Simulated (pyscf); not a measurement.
## Routes from HS–GeH: [singlet] + H₂

Candidate steps break at most two bonds and form at most two. Each was searched with GFN2-xTB (tblite) first. Optimised with ωB97X-D3(BJ)/def2-SVP in PySCF. Energies: ωB97M-D3(BJ)/def2-TZVP, kcal/mol, from the separated reactants, singlet surface; ΔG‡ with ideal gas, 1 atm, RRHO with modes under 100 cm⁻¹ raised to 100, one conformer, R ln 2 for chiral ones without a mode under 150 cm⁻¹.

```csv
products,type,ΔE‡,ΔE,ΔG‡ 298 K,ΔG‡ 900 K,ν‡ (cm⁻¹)
H₂S + GeH₂ [singlet],four-centre exchange,23.3,+23.3,31.7,49.3,1228i
S=GeH₂ + H₂,concerted two-bond exchange,51.3,+9.2,59.3,78.4,1840i
```

Row 1: On the product side the descent ends in an adduct with a Ge–S contact, 18.6 kcal/mol under the separated species and 15.4 kcal/mol under the saddle at ωB97X-D3(BJ)/def2-TZVP. 

Plain bond fissions and candidates not yet searched are not listed, and one of them may be faster. Each barrier is that of the saddle found; lower ones may exist. Elements up to Kr have no core potential and no relativistic terms here.
